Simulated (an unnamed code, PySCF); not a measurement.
Pair of molecules: HCl (SMILES Cl) (first 2 atoms) with HCl (SMILES Cl); geometry from B3LYP-D3(BJ)/def2-TZVP.
(charge 0, multiplicity 1):
| atom | x (Å) | y (Å) | z (Å) |
|---|---|---|---|
| Cl | -0.1630 | 0.3794 | -0.1016 |
| H | 0.9635 | -0.2287 | -0.1961 |
| Cl | 0.3786 | 0.1371 | 3.5999 |
| H | 0.0056 | 0.3224 | 2.3810 |

Counterpoise-corrected where a basis set is named; no monomer relaxation.

Correlated levels freeze the cores. CBS: X⁻³ extrapolation of the correlation energy, Hartree–Fock from the larger set.

Run with the unnamed code with Gaussian orbitals; PySCF for the dispersion terms. Each number belongs to the level named beside it.

The comparison value is -2.01 kcal/mol (CCSD(T)/CBS(aug-cc-pV(T+d)Z, aug-cc-pV(Q+d)Z)). It is a level with limits of its own, not the exact answer.

Question: Order these levels by how close they come to the comparison value for the interaction energy, closest first: BLYP-D3(BJ)/def2-TZVPPD, revPBE-D4/def2-TZVPPD, PBE-D4/def2-TZVPPD. Give each level's value less the comparison value.

Answer: revPBE-D4/def2-TZVPPD (-0.06 kcal/mol), BLYP-D3(BJ)/def2-TZVPPD (-0.23 kcal/mol), PBE-D4/def2-TZVPPD (-0.53 kcal/mol)
